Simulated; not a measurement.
The same path of C3H5N (9 atoms, charge 0, multiplicity 1) was run 3 times with different band settings. Lost on the way: C4–H8. Made: N3–H8.

All numbers below come from RKS PBE-D4/def2-SVP.

Relaxed end points:

```xyz
9
Properties=species:S:1:pos:R:3
C -0.327 0.989 -0.831
C 0.309 -0.049 0.004
N 1.450 -0.521 0.294
C 0.202 -1.140 0.964
H -1.051 0.524 -1.532
H -0.907 1.689 -0.194
H 0.431 1.556 -1.406
H -0.084 -2.158 0.639
H 0.066 -0.936 2.044
```

```xyz
9
Properties=species:S:1:pos:R:3
C -0.383 0.931 -0.819
C -0.033 -0.103 0.159
N 1.253 -0.655 0.743
C -0.196 -0.951 1.123
H -1.468 1.151 -0.811
H 0.181 1.861 -0.591
H -0.088 0.626 -1.847
H 1.557 -1.430 0.112
H -0.734 -1.475 1.915
```

Common settings: spring 5.0 eV/Å²; optimiser quadratic models (default); start path through a guess of the saddle point; iteration limit 60; end points relaxed.

| run | movable images | climbing image | force threshold |
| --- | --- | --- | --- |
| 1 | 7 | yes | 0.05 eV/Å |
| 2 | 7 | yes | 0.5 eV/Å |
| 3 | 8 | no | 0.05 eV/Å |

Problem. What does each run give, and how far can it be trusted?

Solution. Run 1: converged after 30 iterations, highest image 2.593 eV above the first end. A vibrational analysis at the climbing image gives one clearly imaginary mode, 1102i cm⁻¹: a first-order saddle point.
Run 2: converged after 11 iterations, highest image 2.598 eV above the first end. The threshold of 0.5 eV/Å is loose, so the images may lie well off the minimum-energy path. The order of the point at the top wasn't checked.
Run 3: converged after 44 iterations, highest image 1.623 eV above the first end. The profile has 4 maxima (images 1, 3, 6, 8) with wells between them (images 2, 4, 7): this band takes more than one step, which may be the mechanism or a detour left from its start path. No image climbed, so the highest image needn't sit at the top of the path.
The orbitals stay closed-shell, which can raise the energy where a bond breaks towards radicals; this wasn't checked here.

Wall times: PBE-D4/def2-SVP relaxation (2 runs, 9 atoms), 21 to 33 s each; PBE-D4/def2-SVP vibrational analysis, 79 s; PBE-D4/def2-SVP path search (3 runs, 9 atoms), 2.3 to 11 min each. They ran on one thread of Intel Xeon at 2.7 GHz. Launch command: `dft run input.yaml --threads 1 --pin off --max-ram 2048MiB --backend cpu --events-out ev --progress --plain --runs-dir out`. The times give a sense of scale, and aren't a controlled comparison. The hosts were shared, so the times are rough. The program was a development build.
